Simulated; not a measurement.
Relaxing AsS2

Level of theory: DFT PBE, scalar-relativistic, plane waves, PAW. Cutoff 420 eV, Γ-centred k mesh, Gaussian smearing, no spin polarisation in the final step.

The start puts AsS2 on the CaC2 structure type (I4/mmm, No. 139), with As in place of Ca, S in place of C, at a guessed volume.

```yaml
crystal:
  lattice:
    - [-2.16130, 2.16130, 3.54475]
    - [2.16130, -2.16130, 3.54475]
    - [2.16130, 2.16130, -3.54475]
  atoms:
    - { symbol: As, position: [0.00000, 0.00000, 0.00000] }
    - { symbol: S, position: [0.59300, 0.59300, 0.00000] }
    - { symbol: S, position: [0.40700, 0.40700, 0.00000] }
```

Steps on the 6×6×6 mesh (3 atoms). 12 of 15 steps are shown, and the free energy counts from the last. Trial steps that were taken back and renewals of the plane-wave basis can be among the rows.

```tsv
step	ΔF (meV/atom)	V (Å³/atom)	P (GPa)	largest force component (eV/Å)
1	5799.7	22.08	88.70	82.860
2	792.0	23.17	8.68	8.822
4	249.9	20.35	1.99	2.530
5	93.9	18.92	2.73	0.847
6	51.6	19.19	1.14	0.044
7	33.0	19.65	0.27	0.301
9	25.1	20.50	-0.52	0.110
10	24.7	20.43	0.00	0.003
11	9.8	20.43	0.79	0.016
12	4.4	20.97	0.38	0.008
14	0.3	22.17	0.00	0.019
15	0.0	22.17	0.02	0.020
```

A final relaxation ran on a 18×18×18 mesh. The relaxed crystal, I4/mmm (No. 139):

```cif
data_structure
_symmetry_space_group_name_H-M 'I4/mmm'
_symmetry_Int_Tables_number 139
_cell_length_a 3.6629
_cell_length_b 3.6629
_cell_length_c 10.0631
_cell_angle_alpha 90.000
_cell_angle_beta 90.000
_cell_angle_gamma 90.000
_cell_volume 135.02
loop_
_atom_site_label
_atom_site_type_symbol
_atom_site_symmetry_multiplicity
_atom_site_Wyckoff_symbol
_atom_site_fract_x
_atom_site_fract_y
_atom_site_fract_z
_atom_site_occupancy
As1 As 2 a 0.00000 0.00000 0.00000 1
S1 S 4 e 0.50000 0.50000 0.10312 1
```

For AsS2, the volume per atom is 22.5 Å³ and the density is 3.4 g/cm³. The energy over the elements is 0.49 eV/atom. The gap on the 18×18×18 mesh is 0 eV (a metal).

Energies over the elements count from the elements' standard structures at the same level, with no empirical corrections.

The final run used a 18×18×18 mesh on its 3-atom cell and 0.10 eV smearing. The k mesh leaves about 4 meV/atom of noise in metals. No dispersion correction is applied, so the spacing between layers, chains or molecules is poorly fixed, and with it the volume and density.

Symmetry constrained the relaxation, so the result can be a saddle point.

Cost: 3 runs of about 1.8 core-minutes in all, on Intel Xeon 6975P-C (Granite Rapids) (shared hosts).